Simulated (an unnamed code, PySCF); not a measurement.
A molecule has these computed properties:

| Item | Value |
|---|---|
| mean static polarisability (HF/def2-TZVPD, PySCF; gas phase, geometry PBE0-D3(BJ)/def2-TZVP) | 59.6 bohr³ |
| mean static polarisability (r2SCAN/def2-TZVPD, PySCF; gas phase, geometry PBE0-D3(BJ)/def2-TZVP) | 57.5 bohr³ |
| highest occupied level (r2SCAN/def2-TZVPD, PySCF; gas phase, geometry PBE0-D3(BJ)/def2-TZVP) | -6.62 eV |
| orbital gap (HF/def2-TZVPD, PySCF; gas phase, geometry PBE0-D3(BJ)/def2-TZVP) | 9.61 eV |
| vertical ionisation energy (to the doublet) (CCSD(T)/CBS(def2-TZVPPD,def2-QZVPPD), the unnamed code; geometry B3LYP-D3(BJ)/def2-TZVP (unnamed code). Frozen core, no spin-orbit coupling) | 9.40 eV |
| dipole moment (r2SCAN/def2-TZVPD, PySCF; gas phase, geometry PBE0-D3(BJ)/def2-TZVP) | 3.40 D |
| highest occupied level (PBE0/def2-TZVPD, PySCF; gas phase, geometry PBE0-D3(BJ)/def2-TZVP) | -7.31 eV |
| dipole moment (HF/def2-TZVPD, PySCF; gas phase, geometry PBE0-D3(BJ)/def2-TZVP) | 3.52 D |
| mean static polarisability (PBE0/def2-TZVPD, PySCF; gas phase, geometry PBE0-D3(BJ)/def2-TZVP) | 57.9 bohr³ |

**Question.** Identify it.
A. ClIn (SMILES [Cl][In])
B. H2AlCl (SMILES [AlH2][Cl])
C. BCl3 (SMILES ClB(Cl)Cl)
D. Br2In+ (SMILES [Br][In+][Br])

**Answer.** A, ClIn (SMILES [Cl][In]). The others differ: H2AlCl (SMILES [AlH2][Cl]) has dipole moment 1.27 D (r2SCAN/def2-TZVPD, PySCF; gas phase, geometry B3LYP-D3(BJ)/def2-TZVP) and mean static polarisability 42.8 bohr³ (r2SCAN/def2-TZVPD, PySCF; gas phase, geometry B3LYP-D3(BJ)/def2-TZVP); Br2In+ (SMILES [Br][In+][Br]) has highest occupied level -13.18 eV (r2SCAN/def2-TZVPD, PySCF; gas phase, geometry B3LYP-D3(BJ)/def2-SVP) and mean static polarisability 72.9 bohr³ (r2SCAN/def2-TZVPD, PySCF; gas phase, geometry B3LYP-D3(BJ)/def2-SVP); BCl3 (SMILES ClB(Cl)Cl) has dipole moment 0.00 D (r2SCAN/def2-TZVPD, PySCF; gas phase, geometry PBE0-D3(BJ)/def2-SVP) and highest occupied level -8.05 eV (r2SCAN/def2-TZVPD, PySCF; gas phase, geometry PBE0-D3(BJ)/def2-SVP).

The unnamed code is a first-principles code.
